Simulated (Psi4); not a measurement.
# C3H6O2 (SMILES COC(C)=O): PBE0/6-31G(d) (spherical functions)

Aim: the energy change on altering one bond length of C3H6O2 at PBE0/6-31G* (spherical functions), from 2 runs. 

The calculation is run with Psi4 1.11.

### 1 Starting point

C3H6O2 has 11 atoms, charge 0, and is taken as a singlet. As SMILES, `COC(C)=O`. Geometry: relaxed at PBE0-D4/def2-TZVP. This is one conformer, not always the lowest.

Bond lengths: C1–O2 1.423 Å, O2–C3 1.341 Å, C3–C4 1.498 Å, C3–O5 1.201 Å, C1–H6 1.091 Å, C1–H7 1.091 Å, C1–H8 1.088 Å, C4–H9 1.092 Å, C4–H10 1.087 Å, C4–H11 1.092 Å. Some angles: C1–O2–C3 115.2°, O2–C3–C4 111.1°, O2–C3–O5 123.3°, C4–C3–O5 125.6°, O2–C1–H6 110.7°, O2–C1–H7 110.7°, O2–C1–H8 105.9°, C3–C4–H9 109.9°, C3–C4–H10 109.5°, C3–C4–H11 109.9°.

### 2 Energy and gradient at PBE0/6-31G(d) (spherical functions)

Contents of input.in:

```
memory 1.6 GB

molecule {
  0 1
  C     -2.72233946     1.88349003     1.05427820
  O     -1.21830643    -0.31312762     0.66839613
  C      0.99286211     0.08465973    -0.50493482
  C      2.42792012    -2.33437868    -0.81655066
  O      1.68658057     2.13255593    -1.19506280
  H     -1.71719413     3.25826578     2.21589285
  H     -3.19930633     2.76391343    -0.74776463
  H     -4.42328194     1.23966034     2.01218038
  H      2.79112549    -3.17719653     1.03084560
  H      4.20199501    -1.96077983    -1.78163379
  H      1.30353308    -3.68458800    -1.89709606
  units au
  symmetry c1
  no_reorient
  no_com
}

set basis 6-31G*
set reference rks
set puream true
set e_convergence 1e-09
set d_convergence 1e-08
set scf_type pk
set dft_radial_points 99
set dft_spherical_points 590

energy_value, wavefunction = gradient('pbe0', return_wfn=True)
oeprop(wavefunction, 'MULLIKEN_CHARGES', 'DIPOLE', 'QUADRUPOLE')
print_variables()
```

Command:

```bash
psi4 -i input.in -o input.out -n 1
```

input.out:

```text
[...]
  Running in c1 symmetry.
[...]
  Nuclear repulsion =  182.525135051953697
[...]
  Multiplicity = 1
[...]
  Nalpha       = 20
  Nbeta        = 20
[...]
    Number of basis functions: 82
[...]
   @RKS iter   1:  -267.84228282685496   -3.70771e-01   8.88763e-03 ADIIS/DIIS
[...]
   @RKS iter  12:  -268.08071450222712   -2.33058e-12   5.53755e-09 DIIS
[...]
    Orbital Energies [Eh]
    ---------------------
    Doubly Occupied:
       1A    -19.262438     2A    -19.202524     3A    -10.353415
       4A    -10.274312     5A    -10.230223     6A     -1.135517
       7A     -1.041991     8A     -0.791792     9A     -0.721337
      10A     -0.582747    11A     -0.512107    12A     -0.503151
      13A     -0.489023    14A     -0.442995    15A     -0.429725
      16A     -0.411758    17A     -0.378740    18A     -0.366672
      19A     -0.311613    20A     -0.281000
[...]
  @RKS Final Energy:  -268.08071450222712
   => Energetics <=
    Nuclear Repulsion Energy =            182.5251350519536970
    One-Electron Energy =                -726.5706076078440674
    Two-Electron Energy =                 302.8579846611045809
    DFT Exchange-Correlation Energy =     -26.8932266074413420
    Empirical Dispersion Energy =           0.0000000000000000
    VV10 Nonlocal Energy =                  0.0000000000000000
    Total Energy =                       -268.0807145022271243
[...]
  -Total Gradient:
     Atom            X                  Y                   Z
    ------   -----------------  -----------------  -----------------
       1       -0.001430175416     0.000625771546     0.000658560178
       2        0.003856014498     0.002776759302    -0.002403666985
       3        0.001894832887     0.005562914979    -0.001865527757
       4        0.000455577932     0.001361076851    -0.000440624840
       5       -0.003892338782    -0.011544488056     0.003880335063
       6       -0.000842645062    -0.001310848566    -0.000998210511
       7        0.000430234064    -0.000877131561     0.001537729242
       8        0.001369575749     0.000785528391    -0.000824564646
       9       -0.000671793333     0.001227946253    -0.001615736051
      10       -0.001856918954    -0.000284405440     0.000990340005
      11        0.000693492054     0.001671387512     0.001079297195
[...]
 Multipole Moments:
 ------------------------------------------------------------------------------------
     Multipole            Electronic (a.u.)      Nuclear  (a.u.)        Total (a.u.)
 ------------------------------------------------------------------------------------
 L = 1.  Multiply by 2.5417464519 to convert [e a0] to [Debye]
 Dipole X            :         -7.2963287            6.8937209           -0.4026078
 Dipole Y            :        -11.2963669           10.7973282           -0.4990387
 Dipole Z            :          5.2703874           -4.9841527            0.2862347
 Magnitude           :                                                    0.7021845
 L = 2.  Multiply by 1.3450342976 to convert [e a0^2] to [Debye ang]
 Quadrupole XX       :       -200.9214988          180.2768989          -20.6445998
 Quadrupole XY       :         70.6845801          -74.2722417           -3.5876615
[...]
  Mulliken Charges: (a.u.)
   Center  Symbol    Alpha    Beta     Spin     Total
       1     C     3.14357  3.14357  0.00000 -0.28714
       2     O     4.22732  4.22732  0.00000 -0.45464
       3     C     2.70300  2.70300  0.00000  0.59400
       4     C     3.30992  3.30992  0.00000 -0.61983
       5     O     4.22439  4.22439  0.00000 -0.44877
       6     H     0.40266  0.40266  0.00000  0.19468
       7     H     0.40264  0.40264  0.00000  0.19471
       8     H     0.40536  0.40536  0.00000  0.18929
       9     H     0.39405  0.39405  0.00000  0.21189
      10     H     0.39296  0.39296  0.00000  0.21407
      11     H     0.39413  0.39413  0.00000  0.21173
[...]
```

Run time: 38 s. Hardware: 1 thread of Intel Xeon Platinum 8259CL at 2.50GHz (Skylake/Cascade Lake), shared host; peak memory 0.94 GiB.

### 3 The distorted shape, same level

Contents of c3h6o2.xyz:

```xyz
11
C3H6O2
C     -1.866123     0.414695     0.066136
O     -1.070223    -0.747705    -0.138064
C      0.099877    -0.537205    -0.758964
C      0.859277    -1.817305    -0.923864
O      0.466977     0.546495    -1.124164
H     -0.908700     1.724200     1.172600
H     -2.118523     0.880595    -0.887464
H     -2.766223     0.073995     0.573036
H      1.051477    -2.263305     0.053736
H      1.798077    -1.619605    -1.434564
H      0.264277    -2.531805    -1.495664
```

Contents of calc.py:

```python
import psi4

psi4.set_memory(1600000000)
psi4.set_num_threads(1)
psi4.core.set_output_file('run.log', False)

with open('c3h6o2.xyz') as f:
    atoms = ''.join(f.readlines()[2:])
m = psi4.geometry('0 1\n' + atoms + 'symmetry c1\nno_reorient\nno_com')

options = {'basis': '6-31G*', 'puream': True, 'e_convergence': 1e-09, 'd_convergence': 1e-08, 'scf_type': 'pk', 'dft_radial_points': 99, 'dft_spherical_points': 590}
psi4.set_options(options)

e_tot, wfn = psi4.gradient('PBE0', return_wfn=True)
psi4.oeprop(wfn, 'MULLIKEN_CHARGES', 'DIPOLE', 'MAYER_INDICES', title='PBE0')
print('gradient / Eh bohr^-1')
print(e_tot.np.round(6))
print(f'energy = {wfn.energy():.10f} Eh')
```

Command:

```bash
python calc.py
```

run.log, shortened:

```text
[...]
  Running in c1 symmetry.
[...]
  Nuclear repulsion =  180.049590102337106
[...]
  Multiplicity = 1
[...]
  Nalpha       = 20
  Nbeta        = 20
[...]
    Number of basis functions: 82
[...]
   @RKS iter   1:  -267.67134735267479   -4.34932e-01   9.10604e-03 ADIIS/DIIS
[...]
   @RKS iter  13:  -267.95313848234611   -1.53477e-12   3.89464e-09 DIIS
[...]
    Orbital Energies [Eh]
    ---------------------
    Doubly Occupied:
       1A    -19.285616     2A    -19.210640     3A    -10.361550
       4A    -10.329995     5A    -10.236103     6A     -1.149164
       7A     -1.051804     8A     -0.797246     9A     -0.719528
      10A     -0.579573    11A     -0.520679    12A     -0.500647
      13A     -0.496041    14A     -0.441890    15A     -0.423586
      16A     -0.417082    17A     -0.383280    18A     -0.345926
      19A     -0.289486    20A     -0.276823
[...]
  @RKS Final Energy:  -267.95313848234611
   => Energetics <=
    Nuclear Repulsion Energy =            180.0495901023371061
    One-Electron Energy =                -721.2751908231662128
    Two-Electron Energy =                 300.0241667264355101
    DFT Exchange-Correlation Energy =     -26.7517044879524732
    Empirical Dispersion Energy =           0.0000000000000000
    VV10 Nonlocal Energy =                  0.0000000000000000
    Total Energy =                       -267.9531384823460485
[...]
  -Total Gradient:
     Atom            X                  Y                   Z
    ------   -----------------  -----------------  -----------------
       1       -0.031819391874    -0.009399635467    -0.021576400977
       2        0.021423380716    -0.023278570557    -0.015475639761
       3       -0.011323647581     0.000447350584     0.007044689505
       4        0.001193237765     0.001177071795    -0.001292702528
       5       -0.001778453888    -0.005693290296     0.002765376302
       6        0.038353893655     0.049749336940     0.042709397906
       7       -0.009882578722    -0.011030574436    -0.004515104979
       8       -0.004548934072    -0.004764701663    -0.010126987137
       9       -0.000740075898     0.001357138049    -0.001712649603
      10       -0.001588160949    -0.000480371735     0.000968135511
      11        0.000713679463     0.001913404855     0.001210097137
[...]
```

On the terminal:

```text
gradient / Eh bohr^-1
[[-0.031819 -0.0094   -0.021576]
 [ 0.021423 -0.023279 -0.015476]
 [-0.011324  0.000447  0.007045]
 [ 0.001193  0.001177 -0.001293]
 [-0.001778 -0.005693  0.002765]
 [ 0.038354  0.049749  0.042709]
 [-0.009883 -0.011031 -0.004515]
 [-0.004549 -0.004765 -0.010127]
 [-0.00074   0.001357 -0.001713]
 [-0.001588 -0.00048   0.000968]
 [ 0.000714  0.001913  0.00121 ]]
energy = -267.9531384823 Eh
```

Wall time 39 s (1 thread of Intel Xeon Platinum 8259CL at 2.50GHz (Skylake/Cascade Lake), shared host); peak memory 0.93 GiB.

### 4 What came out

Level: PBE0/6-31G* (spherical functions).

| quantity | value |
| --- | --- |
| first shape: total energy | -268.08071 Eh |
| first shape: dipole moment | 1.78 D |
| first shape: HOMO energy | -7.65 eV |
| first shape: LUMO energy | 0.76 eV |
| first shape: HOMO–LUMO gap | 8.40 eV |
| first shape: largest force on an atom | 0.657 eV/Å |
| distorted shape: total energy | -267.95314 Eh |
| distorted shape: dipole moment | 2.36 D |
| distorted shape: HOMO energy | -7.53 eV |
| distorted shape: LUMO energy | -1.48 eV |
| distorted shape: HOMO–LUMO gap | 6.05 eV |
| distorted shape: largest force on an atom | 3.906 eV/Å |
| energy change with the C1–H6 bond stretched from 1.091 to 1.964 Å | 3.472 eV |

With the C1–H6 bond stretched from 1.091 to 1.964 Å the energy rises by 3.47 eV (335 kJ/mol). The first shape isn't relaxed at this level, so the change isn't measured from a minimum. A restricted reference can't describe the breaking bond well at this length. The largest force (first shape) is 0.66 eV/Å: the shape isn't a stationary point for this species at this level. Mulliken charges (distorted shape) run from -0.62 on C4 to +0.60 on C3.
